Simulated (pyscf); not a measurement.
AsH₃ + HO–GaH₂ → H₂Ga–AsH₂ + water (H₂O), a four-centre exchange (singlet surface; As–H, Ga–O broken, As–Ga, H–O formed). Structures and frequencies: ωB97X-D3(BJ)/def2-SVP in PySCF. Energies in kcal/mol from the separated reactants.

Small-basis levels: PySCF, no dispersion term, spherical d functions. 

**Question.** Quick BP86/6-31G*+LANL2DZ single points give ΔE‡ = 12.0 kcal/mol and ΔE = +11.2 kcal/mol. What does ωB97M-D3(BJ)/def2-TZVP give, and how far is the quick result from it?

**Answer.** ωB97M-D3(BJ)/def2-TZVP gives ΔE‡ = 15.9 kcal/mol and ΔE = +3.2 kcal/mol. BP86/6-31G*+LANL2DZ lies 3.9 kcal/mol under it in the barrier and 7.9 kcal/mol over it in the reaction energy, so on this step it does not hold to within 3.0 kcal/mol. ωB97M-D3(BJ)/def2-TZVP has limits of its own. On the reactant side the descent ends in an adduct with a As–Ga contact, 12.1 kcal/mol under the separated species and 21.6 kcal/mol under the saddle at ωB97X-D3(BJ)/def2-TZVP. On the product side the descent ends in an adduct with a Ga–O contact, 15.7 kcal/mol under the separated species and 25.9 kcal/mol under the saddle at ωB97X-D3(BJ)/def2-TZVP. What is counted as formed (As–Ga) is already present as a longer contact in the reactant adduct; forming that adduct is a step of its own. What is counted as broken (Ga–O) persists as a longer contact in the product adduct; parting that adduct is a step of its own. At ωB97X-D3(BJ)/def2-TZVP the barrier from the zero used here is 9.6 kcal/mol. This is the saddle that the search found; another between the same sides may lie lower. In the def2 sets elements up to Kr have no core potential.
